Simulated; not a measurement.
Job for the program: U-B3LYP/cc-pVTZ on CHN (SMILES C#N), a point of a bond scan (R = 0.853 Å).

Input:
```yaml
crystal:
  periodic: [false, false, false]
  atoms:
    - {symbol: C, position_ang: [-0.00000000, -0.00000000, -0.49688465]}
    - {symbol: N, position_ang: [0.00000000, 0.00000000, 0.64927711]}
    - {symbol: H, position_ang: [-0.00000000, -0.00000000, -1.35028243]}
basis:
  gaussian:
    orbitals: cc-pVTZ
hamiltonian:
  xc: {name: B3LYP}
magnetization: {spin_polarized: true, initial_magnetization: 0}
```

Program output:

```
WARN dft: RAYON_NUM_THREADS=2 ignored (pool sized by the plan → 2); use --threads N
Functional definition: B3LYP
integrals: 0.01 GiB planned
399 factors; their error is unknown
mean field: 0.17 GiB planned
mean field evaluation 1: about -2539.0659 eV, gradient 2.6e1 eV
mean field evaluation 2: about -2537.5416 eV, gradient 3.2e1 eV
mean field evaluation 4: about -2541.8592 eV, gradient 8.1e-1 eV
mean field evaluation 8: about -2541.8616 eV, gradient 5.2e-2 eV
mean field -2541.86162140 eV, -93.4116916507 hartree, gradient 5.1e-5 eV, S^2 0.000000; 0 other end points of the search recorded, 0 dependent functions left out
reference -2541.86177247 eV, -93.4116972023 hartree; 7, 7 occupied and 67, 67 virtual orbitals, 399 factors
Total energy: -2541.86177247 eV, -93.4116972023 hartree
```

The calculation finished and met its thresholds.

Cost: about 1.1 core-seconds (a rough figure).
